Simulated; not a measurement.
We consider 1T (CdI2-type) HfTe2, described by LDA (PAW).

Settings: plane-wave cutoff 520 eV, 18×18×8 k mesh (along the axes of the cell as run), Fermi–Dirac smearing 0.05 eV, scalar-relativistic PAW data made under PBE.

The cell is scaled about its equilibrium volume:

Shape and atoms are relaxed at each volume.

```csv
V (Å³/atom),P (GPa),c (Å),a (Å)
26.544,1.62,6.403,3.790
27.097,0.73,6.451,3.815
27.650,-0.01,6.507,3.837
28.203,-0.60,6.570,3.856
28.756,-1.08,6.639,3.874
```

Note: the relaxation could not lower the start's symmetry, so the cell can be a saddle point above a distorted one.
